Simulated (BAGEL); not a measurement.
**N2H (dinitrogen monohydride): FCI/STO-3G (density fitting with cc-pvqz-jkfit)**

What is the vertical doublet–quartet gap of N2H (dinitrogen monohydride) at FCI/STO-3G (density fitting with cc-pvqz-jkfit)? 

Program for the calculation: BAGEL 1.2.2.

3 further runs of the same task are left out: 3 that didn't finish.

**1. The system as given**

The species is N2H (3 atoms), meant as a doublet with charge 0. SMILES: `[N]=N`. The shape is that of a PBE0-D4/def2-TZVP optimisation.

Bond lengths: N1–N2 1.165 Å, N2–H3 1.057 Å. Angles: N1–N2–H3 117.5°.

**2. The energy at FCI/STO-3G (density fitting with cc-pvqz-jkfit)**

input.json reads:

```json
{ "bagel" : [

{
  "title" : "molecule",
  "basis" : "sto-3g",
  "df_basis" : "cc-pvqz-jkfit",
  "angstrom" : true,
  "geometry" : [
    { "atom" : "N", "xyz" : [       0.710530,      -0.606720,       0.326180 ] },
    { "atom" : "N", "xyz" : [      -0.268660,      -0.217710,      -0.170100 ] },
    { "atom" : "H", "xyz" : [      -0.441870,       0.824430,      -0.156080 ] }
  ]
},

{
  "title" : "hf",
  "charge" : 1
},

{
  "title" : "fci",
  "nstate" : 1,
  "charge" : 0,
  "ncore" : 2,
  "nspin" : 1
}

]}
```

The run is started by

```console
$ BAGEL_NUM_THREADS=1 BAGEL input.json > input.out
```

The program printed:

```text
* using 1 threads per process

  ===============================================================
  ===============================================================

  *** Geometry ***

  { "atom" : "N", "xyz" : [      1.342707,     -1.146535,      0.616391 ] },
  { "atom" : "N", "xyz" : [     -0.507694,     -0.411412,     -0.321442 ] },
  { "atom" : "H", "xyz" : [     -0.835013,      1.557947,     -0.294948 ] },

  Number of auxiliary basis functions:      263

  Since a DF basis is specified, we compute 2- and 3-index integrals:
    o Being stored without compression. Storage requirement is 0.000 GB

  Number of basis functions:       11
  Number of electrons      :       15

    * METHOD: MOLECULE                             0.03

  *** RHF ***

  === Nuclear Repulsion ===
    27.7196870100

      * DIIS with orbital gradients will be used.

  === RHF iteration (sto-3g) ===
      0       -107.67224951          0.01762122           0.00
      1       -107.67962538          0.01087296           0.00
      2       -107.68212380          0.00455552           0.00
      3       -107.68264063          0.00068144           0.00
      4       -107.68267659          0.00031046           0.00
      5       -107.68269050          0.00009600           0.00
      6       -107.68269178          0.00002798           0.00
      7       -107.68269186          0.00000873           0.00
      8       -107.68269186          0.00000286           0.00
      9       -107.68269186          0.00000158           0.00
     10       -107.68269186          0.00000039           0.00
     11       -107.68269186          0.00000010           0.00
     12       -107.68269186          0.00000007           0.00
     13       -107.68269186          0.00000003           0.00
     14       -107.68269186          0.00000001           0.00
     15       -107.68269186          0.00000001           0.00
    * SCF iteration converged.

    * Permanent dipole moment:
           (    0.312568,    -0.952497,     0.071778) a.u.

    * METHOD: HF                                   0.03

  ---------------------------
        FCI calculation
  ---------------------------

  Performs exactly the same way as Knowles & Handy 1984 CPL

  o alpha-beta strings
      length:           210
  o size of the space
      determinant space:  10584
      spin-adapted space: 6048

  o single displacement lists (alpha)
      length:          2016
  o single displacement lists (beta)
      length:          3150

     guess   0:   closed 11111....            open .....1...

  === FCI iteration ===

      0  0      -107.95724567     5.37e-03      0.01
      1  0      -108.08631835     2.53e-03      0.01
      2  0      -108.11320262     1.00e-03      0.01
      3  0      -108.11695809     3.84e-04      0.01
      4  0      -108.11746072     1.47e-04      0.01
      5  0      -108.11754316     5.59e-05      0.01
      6  0      -108.11755705     2.20e-05      0.01
      7  0      -108.11755903     9.00e-06      0.01
      8  0      -108.11755931     4.08e-06      0.01
      9  0      -108.11755937     1.67e-06      0.01
     10  0      -108.11755938     7.58e-07      0.01
     11  0      -108.11755939     3.41e-07      0.01
     12  0      -108.11755939     1.41e-07      0.01
     13  0      -108.11755939     6.41e-08      0.01
     14  0      -108.11755939     2.76e-08      0.01
     15  0      -108.11755939     1.19e-08      0.01
     16  0      -108.11755939     5.05e-09      0.01
     17  0      -108.11755939     1.98e-09      0.01
     18  0      -108.11755939     7.36e-10      0.01
     19  0      -108.11755939     2.87e-10      0.01
    ** throwing out 1 trial vectors **
     20  0      -108.11755939     1.06e-10      0.01
    ** throwing out 1 trial vectors **
     21  0 *    -108.11755939     4.36e-11      0.01

     * ci vector, state   0, <S^2> = 0.7500
       22222a...    -0.9478790606
       222.2a2..    -0.1546778795
       222ba2a..    -0.0767539183
       2b222a.a.    -0.0657606524
       222a2ab..    -0.0623533370
       22b22a.a.     0.0619500793
       22ab22a..     0.0505981658

    * METHOD: FCI                                  0.12

  ===============================================================
```

It took 0.32 s on 1 thread of Arm Neoverse V1, shared host.

**3. The quartet, same level**

calc.json reads:

```json
{ "bagel" : [

{
  "title" : "molecule",
  "basis" : "sto-3g",
  "df_basis" : "cc-pvqz-jkfit",
  "angstrom" : true,
  "geometry" : [
    { "atom" : "N", "xyz" : [    0.710530,   -0.606720,    0.326180 ] },
    { "atom" : "N", "xyz" : [   -0.268660,   -0.217710,   -0.170100 ] },
    { "atom" : "H", "xyz" : [   -0.441870,    0.824430,   -0.156080 ] }
  ]
},
{
  "title" : "hf",
  "charge" : 1
},
{
  "title" : "fci",
  "nstate" : 1,
  "charge" : 0,
  "ncore" : 2,
  "nspin" : 3
}

]}
```

The run is started by

```console
$ BAGEL_NUM_THREADS=1 BAGEL calc.json > calc.out
```

The program printed:

```text
* using 1 threads per process

  ===============================================================
  ===============================================================

  *** Geometry ***

  { "atom" : "N", "xyz" : [      1.342707,     -1.146535,      0.616391 ] },
  { "atom" : "N", "xyz" : [     -0.507694,     -0.411412,     -0.321442 ] },
  { "atom" : "H", "xyz" : [     -0.835013,      1.557947,     -0.294948 ] },

  Number of auxiliary basis functions:      263

  Since a DF basis is specified, we compute 2- and 3-index integrals:
    o Being stored without compression. Storage requirement is 0.000 GB

  Number of basis functions:       11
  Number of electrons      :       15

    * METHOD: MOLECULE                             0.04

  *** RHF ***

  === Nuclear Repulsion ===
    27.7196870100

      * DIIS with orbital gradients will be used.

  === RHF iteration (sto-3g) ===
      0       -107.67224951          0.01762122           0.00
      1       -107.67962538          0.01087296           0.00
      2       -107.68212380          0.00455552           0.00
      3       -107.68264063          0.00068144           0.00
      4       -107.68267659          0.00031046           0.00
      5       -107.68269050          0.00009600           0.00
      6       -107.68269178          0.00002798           0.00
      7       -107.68269186          0.00000873           0.00
      8       -107.68269186          0.00000286           0.00
      9       -107.68269186          0.00000158           0.00
     10       -107.68269186          0.00000039           0.00
     11       -107.68269186          0.00000010           0.00
     12       -107.68269186          0.00000007           0.00
     13       -107.68269186          0.00000003           0.00
     14       -107.68269186          0.00000001           0.00
     15       -107.68269186          0.00000001           0.00
    * SCF iteration converged.

    * Permanent dipole moment:
           (    0.312568,    -0.952497,     0.071778) a.u.

    * METHOD: HF                                   0.04

  ---------------------------
        FCI calculation
  ---------------------------

  Performs exactly the same way as Knowles & Handy 1984 CPL

  o alpha-beta strings
      length:           162
  o size of the space
      determinant space:  4536
      spin-adapted space: 3780

  o single displacement lists (alpha)
      length:           756
  o single displacement lists (beta)
      length:          3024

     guess   0:   closed 111.1....            open ...1.11..

  === FCI iteration ===

      0  0      -107.77388044     5.60e-03      0.00
      1  0      -107.84975632     1.90e-03      0.00
      2  0      -107.85742640     4.80e-04      0.00
      3  0      -107.85787451     1.30e-04      0.00
      4  0      -107.85791254     5.42e-05      0.00
      5  0      -107.85791830     2.24e-05      0.00
      6  0      -107.85791915     8.16e-06      0.00
      7  0      -107.85791928     2.87e-06      0.00
      8  0      -107.85791930     1.35e-06      0.00
      9  0      -107.85791930     4.97e-07      0.00
     10  0      -107.85791930     1.77e-07      0.00
     11  0      -107.85791930     5.66e-08      0.00
     12  0      -107.85791930     1.92e-08      0.00
     13  0      -107.85791930     7.00e-09      0.00
     14  0      -107.85791930     2.72e-09      0.00
     15  0      -107.85791930     9.35e-10      0.00
     16  0      -107.85791930     3.35e-10      0.00
     17  0      -107.85791930     1.19e-10      0.00
     18  0 *    -107.85791930     3.76e-11      0.00

     * ci vector, state   0, <S^2> = 3.7500
       222a2aa..     0.9669258791
       222aa2a..     0.0850912316
       22aa22a..     0.0837148281
       22ba2aaa.     0.0636553713
       2a2a2aab.     0.0575374477
       2.2a2aa2.     0.0503395202

    * METHOD: FCI                                  0.05

  ===============================================================
```

It took 0.26 s on 1 thread of Arm Neoverse V1, shared host.

**4. Summary of results**

Level: FCI/STO-3G (density fitting with cc-pvqz-jkfit), 2 core orbitals frozen.

| quantity | value |
| --- | --- |
| doublet: total energy | -108.11756 Eh |
| quartet: total energy | -107.85792 Eh |
| vertical energy of the quartet above the doublet | 7.065 eV |

In words: At this shape the quartet lies 7.07 eV (682 kJ/mol) above the doublet. In a minimal basis such a difference can be off by several eV, whatever the method.
